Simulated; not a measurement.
Results of PBEsol (PAW) for 1T (CdI2-type) ZrTe₂.

Numerical settings: plane-wave cutoff 520 eV, 18×18×8 k mesh (along the axes of the cell as run), Fermi–Dirac smearing 0.05 eV, scalar-relativistic PAW data made under PBE.

Response to compression and expansion:

Shape and atoms are relaxed at each volume.

```
V (Å³/atom)  P (GPa)  c (Å)  a (Å)
-----------  -------  -----  -----
27.391          1.45  6.484  3.825
27.961          0.64  6.534  3.850
28.532          0.00  6.593  3.872
29.102         -0.56  6.653  3.893
29.673         -0.95  6.727  3.909
```

Note: the cell comes from a level without a dispersion term, which matters for the spacing of layers, chains or molecules; the relaxation could not lower the start's symmetry, so the cell can be a saddle point above a distorted one.

The program is a quantum-chemistry and plane-wave code.
